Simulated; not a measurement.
# Molecular dynamics of C2H6O + H2

input.yaml

```yaml
crystal:
  periodic: [false, false, false]
  atoms:
    - { symbol: H, position_ang: [0.215585, -1.003752, -3.647124] }
    - { symbol: H, position_ang: [0.186858, -1.020747, -2.896361] }
    - { symbol: C, position_ang: [-0.241725, 0.523791, 1.596038] }
    - { symbol: C, position_ang: [0.457695, 0.201165, 0.265368] }
    - { symbol: O, position_ang: [-0.234649, -0.873408, -0.486667] }
    - { symbol: H, position_ang: [0.332708, 1.273666, 2.16879] }
    - { symbol: H, position_ang: [-0.338923, -0.386183, 2.210289] }
    - { symbol: H, position_ang: [-1.253067, 0.936939, 1.426073] }
    - { symbol: H, position_ang: [1.465534, -0.205028, 0.436843] }
    - { symbol: H, position_ang: [0.557538, 1.111349, -0.358913] }
    - { symbol: H, position_ang: [-1.147655, -0.557791, -0.714337] }
basis:
  gaussian: { orbitals: "6-31G" }
hamiltonian:
  xc: blyp
md:
  timestep: 0.25
  n_steps: 166
  ensemble: nvt_langevin
  temperature: 400.0
  initial_velocities: maxwell_boltzmann
  seed: 178104
  friction: 0.02
scf:
  lower_state_search: "off"
```

Command:

```bash
$ dft run input.yaml --threads 1 --pin off --max-ram 2048MiB --backend cpu --events-out ev --progress --plain --runs-dir out
```

It starts from a relaxed structure.

Output, in part (one step line in 3, the closing report, with atoms numbered from 0):

```
md step     0: t =     0.00 fs  T =   363.6 K  F+E_penalty+E_count = -4247.39499191 eV  E_kin = 0.517040 eV  (13 SCF iters)
md step     3: t =     0.75 fs  T =   310.9 K  F+E_penalty+E_count = -4247.34836702 eV  E_kin = 0.442064 eV  (19 SCF iters)
md step     6: t =     1.50 fs  T =   242.0 K  F+E_penalty+E_count = -4247.24497404 eV  E_kin = 0.344130 eV  (13 SCF iters)
md step     9: t =     2.25 fs  T =   195.1 K  F+E_penalty+E_count = -4247.14027142 eV  E_kin = 0.277362 eV  (13 SCF iters)
md step    12: t =     3.00 fs  T =   197.7 K  F+E_penalty+E_count = -4247.08487298 eV  E_kin = 0.281116 eV  (13 SCF iters)
md step    15: t =     3.75 fs  T =   180.0 K  F+E_penalty+E_count = -4247.08302920 eV  E_kin = 0.255966 eV  (13 SCF iters)
md step    18: t =     4.50 fs  T =   191.5 K  F+E_penalty+E_count = -4247.11230816 eV  E_kin = 0.272287 eV  (12 SCF iters)
md step    21: t =     5.25 fs  T =   220.5 K  F+E_penalty+E_count = -4247.15089045 eV  E_kin = 0.313472 eV  (14 SCF iters)
md step    24: t =     6.00 fs  T =   235.9 K  F+E_penalty+E_count = -4247.16882955 eV  E_kin = 0.335468 eV  (21 SCF iters)
md step    27: t =     6.75 fs  T =   187.1 K  F+E_penalty+E_count = -4247.13557511 eV  E_kin = 0.266031 eV  (21 SCF iters)
md step    30: t =     7.50 fs  T =   135.1 K  F+E_penalty+E_count = -4247.05656371 eV  E_kin = 0.192151 eV  (14 SCF iters)
md step    33: t =     8.25 fs  T =    77.3 K  F+E_penalty+E_count = -4246.98554972 eV  E_kin = 0.109855 eV  (13 SCF iters)
md step    36: t =     9.00 fs  T =    86.3 K  F+E_penalty+E_count = -4246.97265833 eV  E_kin = 0.122687 eV  (13 SCF iters)
md step    39: t =     9.75 fs  T =   125.5 K  F+E_penalty+E_count = -4247.04236439 eV  E_kin = 0.178452 eV  (13 SCF iters)
md step    42: t =    10.50 fs  T =   204.6 K  F+E_penalty+E_count = -4247.14749949 eV  E_kin = 0.290953 eV  (20 SCF iters)
md step    45: t =    11.25 fs  T =   249.1 K  F+E_penalty+E_count = -4247.21778247 eV  E_kin = 0.354233 eV  (20 SCF iters)
md step    48: t =    12.00 fs  T =   284.1 K  F+E_penalty+E_count = -4247.23429676 eV  E_kin = 0.403911 eV  (13 SCF iters)
md step    51: t =    12.75 fs  T =   267.7 K  F+E_penalty+E_count = -4247.21442237 eV  E_kin = 0.380641 eV  (13 SCF iters)
md step    54: t =    13.50 fs  T =   267.2 K  F+E_penalty+E_count = -4247.17776233 eV  E_kin = 0.379918 eV  (13 SCF iters)
md step    57: t =    14.25 fs  T =   253.1 K  F+E_penalty+E_count = -4247.14293035 eV  E_kin = 0.359867 eV  (13 SCF iters)
md step    60: t =    15.00 fs  T =   245.1 K  F+E_penalty+E_count = -4247.13335974 eV  E_kin = 0.348463 eV  (13 SCF iters)
md step    63: t =    15.75 fs  T =   286.3 K  F+E_penalty+E_count = -4247.14533409 eV  E_kin = 0.407144 eV  (13 SCF iters)
md step    66: t =    16.50 fs  T =   306.1 K  F+E_penalty+E_count = -4247.16805535 eV  E_kin = 0.435294 eV  (14 SCF iters)
md step    69: t =    17.25 fs  T =   320.8 K  F+E_penalty+E_count = -4247.17949696 eV  E_kin = 0.456110 eV  (20 SCF iters)
md step    72: t =    18.00 fs  T =   295.4 K  F+E_penalty+E_count = -4247.15651766 eV  E_kin = 0.420016 eV  (18 SCF iters)
md step    75: t =    18.75 fs  T =   250.4 K  F+E_penalty+E_count = -4247.09335291 eV  E_kin = 0.355965 eV  (19 SCF iters)
md step    78: t =    19.50 fs  T =   196.7 K  F+E_penalty+E_count = -4247.00031360 eV  E_kin = 0.279633 eV  (13 SCF iters)
md step    81: t =    20.25 fs  T =   154.2 K  F+E_penalty+E_count = -4246.94689439 eV  E_kin = 0.219186 eV  (12 SCF iters)
md step    84: t =    21.00 fs  T =   183.8 K  F+E_penalty+E_count = -4246.99106246 eV  E_kin = 0.261306 eV  (13 SCF iters)
md step    87: t =    21.75 fs  T =   260.0 K  F+E_penalty+E_count = -4247.09480955 eV  E_kin = 0.369636 eV  (13 SCF iters)
md step    90: t =    22.50 fs  T =   303.2 K  F+E_penalty+E_count = -4247.17631929 eV  E_kin = 0.431090 eV  (19 SCF iters)
md step    93: t =    23.25 fs  T =   352.6 K  F+E_penalty+E_count = -4247.20544408 eV  E_kin = 0.501387 eV  (20 SCF iters)
md step    96: t =    24.00 fs  T =   342.9 K  F+E_penalty+E_count = -4247.19042307 eV  E_kin = 0.487489 eV  (13 SCF iters)
md step    99: t =    24.75 fs  T =   302.2 K  F+E_penalty+E_count = -4247.15447057 eV  E_kin = 0.429757 eV  (12 SCF iters)
md step   102: t =    25.50 fs  T =   311.5 K  F+E_penalty+E_count = -4247.12861821 eV  E_kin = 0.442946 eV  (13 SCF iters)
md step   105: t =    26.25 fs  T =   328.1 K  F+E_penalty+E_count = -4247.13249945 eV  E_kin = 0.466561 eV  (13 SCF iters)
md step   108: t =    27.00 fs  T =   327.5 K  F+E_penalty+E_count = -4247.14994121 eV  E_kin = 0.465723 eV  (13 SCF iters)
md step   111: t =    27.75 fs  T =   330.5 K  F+E_penalty+E_count = -4247.16434807 eV  E_kin = 0.469862 eV  (13 SCF iters)
md step   114: t =    28.50 fs  T =   348.5 K  F+E_penalty+E_count = -4247.16993766 eV  E_kin = 0.495449 eV  (14 SCF iters)
md step   117: t =    29.25 fs  T =   369.4 K  F+E_penalty+E_count = -4247.16339533 eV  E_kin = 0.525286 eV  (21 SCF iters)
md step   120: t =    30.00 fs  T =   339.5 K  F+E_penalty+E_count = -4247.13112092 eV  E_kin = 0.482746 eV  (21 SCF iters)
md step   123: t =    30.75 fs  T =   300.7 K  F+E_penalty+E_count = -4247.07225550 eV  E_kin = 0.427550 eV  (13 SCF iters)
md step   126: t =    31.50 fs  T =   272.9 K  F+E_penalty+E_count = -4247.01942510 eV  E_kin = 0.388083 eV  (13 SCF iters)
md step   129: t =    32.25 fs  T =   262.4 K  F+E_penalty+E_count = -4247.00666184 eV  E_kin = 0.373154 eV  (12 SCF iters)
md step   132: t =    33.00 fs  T =   287.4 K  F+E_penalty+E_count = -4247.03173258 eV  E_kin = 0.408577 eV  (13 SCF iters)
md step   135: t =    33.75 fs  T =   313.1 K  F+E_penalty+E_count = -4247.07766360 eV  E_kin = 0.445154 eV  (12 SCF iters)
md step   138: t =    34.50 fs  T =   350.7 K  F+E_penalty+E_count = -4247.11411833 eV  E_kin = 0.498610 eV  (14 SCF iters)
md step   141: t =    35.25 fs  T =   387.2 K  F+E_penalty+E_count = -4247.11963085 eV  E_kin = 0.550590 eV  (14 SCF iters)
md step   144: t =    36.00 fs  T =   377.5 K  F+E_penalty+E_count = -4247.10518851 eV  E_kin = 0.536703 eV  (14 SCF iters)
md step   147: t =    36.75 fs  T =   374.4 K  F+E_penalty+E_count = -4247.08205413 eV  E_kin = 0.532276 eV  (13 SCF iters)
md step   150: t =    37.50 fs  T =   347.3 K  F+E_penalty+E_count = -4247.06608911 eV  E_kin = 0.493847 eV  (12 SCF iters)
md step   153: t =    38.25 fs  T =   313.1 K  F+E_penalty+E_count = -4247.06982839 eV  E_kin = 0.445140 eV  (13 SCF iters)
md step   156: t =    39.00 fs  T =   361.9 K  F+E_penalty+E_count = -4247.09704061 eV  E_kin = 0.514550 eV  (13 SCF iters)
md step   159: t =    39.75 fs  T =   383.5 K  F+E_penalty+E_count = -4247.12465799 eV  E_kin = 0.545296 eV  (14 SCF iters)
md step   162: t =    40.50 fs  T =   390.5 K  F+E_penalty+E_count = -4247.12593551 eV  E_kin = 0.555223 eV  (14 SCF iters)
md step   165: t =    41.25 fs  T =   407.1 K  F+E_penalty+E_count = -4247.08777915 eV  E_kin = 0.578906 eV  (21 SCF iters)
md step   166: t =    41.50 fs  T =   383.0 K  F+E_penalty+E_count = -4247.06888908 eV  E_kin = 0.544520 eV  (13 SCF iters)
Total energy: -4247.06916241 eV, -156.0769129516 hartree
Atom 0 at     0.662962    -0.755357    -3.669782 Å, force    -0.117200    -0.376946     0.742172 eV/Å
Atom 1 at     0.544971    -1.052769    -2.961052 Å, force     0.122006     0.397266    -0.755278 eV/Å
Atom 2 at    -0.219959     0.327760     1.605761 Å, force     0.463817     0.114200    -0.069083 eV/Å
Atom 3 at     0.486264    -0.026030     0.254056 Å, force     0.041052    -0.903269     1.123533 eV/Å
Atom 4 at    -0.253246    -0.961263    -0.656647 Å, force     0.274653     0.340239     0.602689 eV/Å
Atom 5 at     0.398441     1.095497     2.101028 Å, force    -0.016566     0.072041     0.078743 eV/Å
Atom 6 at    -0.465225    -0.424726     2.358137 Å, force     0.896242    -1.067263    -0.096880 eV/Å
Atom 7 at    -1.208237     0.715828     1.499816 Å, force    -1.124076     1.103924    -0.835324 eV/Å
Atom 8 at     1.467347    -0.494970     0.505486 Å, force    -0.456521    -0.017256    -0.422622 eV/Å
Atom 9 at     0.672273     0.890463    -0.300546 Å, force     0.228318     0.573973    -0.142093 eV/Å
Atom 10 at    -0.934208    -0.373831    -1.069297 Å, force    -0.311724    -0.236910    -0.225859 eV/Å
Dipole moment:    -0.097100     0.431935     0.175713 e Å
```

The run went to its last step. The mean temperature of the second half is 17 % below the set value. A run of 0.042 ps of so small a system gives no equilibrium averages. Limits of this set-up: no polarisation functions.

The same pairs are bonded in the first frame and the last. Pairs count as bonded within 1.25 times the sum of covalent radii (0.12 Å more for H–H).

Last frame:

```xyz
11
Properties=species:S:1:pos:R:3
H 0.663 -0.755 -3.670
H 0.545 -1.053 -2.961
C -0.220 0.328 1.606
C 0.486 -0.026 0.254
O -0.253 -0.961 -0.657
H 0.398 1.095 2.101
H -0.465 -0.425 2.358
H -1.208 0.716 1.500
H 1.467 -0.495 0.505
H 0.672 0.890 -0.300
H -0.934 -0.374 -1.069
```

The run took 3.1 min on 1 thread of Arm Neoverse V1 (shared host), peak memory 0.08 GiB.
